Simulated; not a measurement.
# fcc Ag

These are PBE (PAW) values and carry that method's errors.

Run with plane-wave cutoff 500 eV, 8×18×1 k mesh (along the axes of the cell as run), Fermi–Dirac smearing 0.1 eV, scalar-relativistic PAW data made under PBE.

Cell: relaxed at this level.

```
Property                             Result
--------------------------------  ---------
surface energy of the (211) face  0.85 J/m²
work function of the (211) face     4.25 eV
```

The slab of 24 atoms is relaxed and unreconstructed.

Static lattice: no zero-point or thermal effects.
